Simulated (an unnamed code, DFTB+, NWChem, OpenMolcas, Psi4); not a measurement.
## Loss of NH3: C2H8N2 → C2H5N + NH3

Species: C2H8N2 (ethylhydrazine) `CCNN`, singlet; C2H5N (ethanimine) `[H]/N=C\C`, singlet; NH3 (ammonia) `N`, singlet. 

Shapes, held fixed at every level: PBE0-D4/def2-TZVP. Flexible molecules stand in one conformer, not always the lowest. Programs: unnamed code, DFTB+ 25.1, NWChem 7.3.0, OpenMolcas 26.06, Psi4 1.11. A level may come from different programs for different species; with the same settings they agree closely. Electronic energies: no zero-point or thermal term.

(1) Estimate ΔE of this reaction.

## Answers

(1) The highest level, CCSD(T)/CBS estimate, gives ΔE = -56.9 kJ/mol; the levels span -58.7 to -35.9. The column of differences is taken from that level and isn't an error. No measured value is set beside it here. The CBS estimate extrapolates MP2 from def2-TZVPP and def2-QZVPP and adds CCSD(T) − MP2 in the triple-zeta set, cores frozen.

| level | kind | ΔE (kJ/mol) | less CCSD(T)/CBS estimate |
| --- | --- | --- | --- |
| DFTB2-D4 | semi-empirical | -46.6 | +10.3 |
| PBE-D4/def2-TZVPP | GGA | -44.2 | +12.7 |
| r2SCAN-D4/def2-TZVPP | meta-GGA | -49.3 | +7.6 |
| B3LYP/6-31G* (Cartesian functions) | global hybrid | -39.6 | +17.3 |
| PBE0-D4/def2-TZVPP | global hybrid | -35.9 | +21.0 |
| MP2/def2-TZVPP | perturbation theory | -56.6 | +0.3 |
| CCSD/def2-TZVPP | coupled cluster or CI | -58.7 | -1.8 |
| CCSD(T)/CBS estimate | coupled cluster or CI | -56.9 | 0.0 |

Timing: NWChem (12 atoms), 66 s on one thread. The times give a sense of scale. Some hosts were shared, so the times are rough.
